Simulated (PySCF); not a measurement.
Gas-phase reaction: 6 HBO₂ ⇌ B₂H₆ + 2 B₂O₃ + 3 O₂

Computed with PySCF and rigid-rotor harmonic-oscillator thermochemistry at 1 bar. † marks an energy on the PBE0/def2-TZVP geometry and frequencies; other levels use their own. MP2 freezes the core. 6-31G* has spherical d functions here. Open shells (unrestricted): O₂ (multiplicity 3); the rest are closed-shell singlets. B3LYP is the form with VWN-RPA correlation. MP2 isn't extrapolated to the basis-set limit; its ΔH°(298 K) is 1635.2 kJ in def2-SVP and 1710.6 kJ in def2-TZVPP. The harmonic model lacks anharmonicity and excited electronic states, which grow with temperature; levels with a mode under 35 cm⁻¹ are left out. Soft modes under 120 cm⁻¹ make the harmonic entropy rough for B₂O₃. Warning, point group unlike the PBE0 one: B₂O₃ (PBE/def2-SVP).

```
level               ΔE electronic, kJ  ΔH°(298 K), kJ  ΔS°(298 K), J/K  ΔG°(2500 K), kJ
------------------  -----------------  --------------  ---------------  ---------------
B3LYP/6-31G*                     1433            1410              -38             1491
B3LYP/def2-TZVP†                 1582            1555              -39             1635
HF/6-31G*                        1391            1367              -39             1456
M06-2X/def2-TZVP†                1656            1629              -39             1709
MP2/def2-TZVPP†                  1738            1711              -39             1790
PBE/def2-SVP                     1484            1459              -33             1492
PBE/def2-TZVP†                   1516            1489              -39             1569
r2SCAN/def2-TZVP†                1530            1503              -39             1583
LDA/def2-TZVP†                   1638            1611              -39             1690
ωB97M-V/def2-TZVP†               1627            1600              -39             1680
```
ΔH° is lowest at HF/6-31G* and highest at MP2/def2-TZVPP†. No reference value is set beside these.
